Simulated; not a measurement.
## fcc Al: surface energy of the (110) face by level of theory

No measured value is used here.

```csv
level (code),value (J/m²)
LDA,1.16
PBE,0.99
PBEsol,1.16
r²SCAN,1.12
HSE06,1.05
```

Computed faces are unreconstructed. HSE06: exact exchange on metals is sensitive to the k mesh and can open a false gap. HSE06: the run warned that the count of filled bands differs between k points. Values are at the level's own relaxed cell; HSE06 at the r²SCAN cell. The HSE06 slab has 8 layers and the others 12, so HSE06's small differences from the other levels may come partly from slab thickness and k mesh. The program's density-functional and Hartree–Fock values are scalar-relativistic unless marked +SOC, with PAW data made under PBE.

The program is a first-principles code.
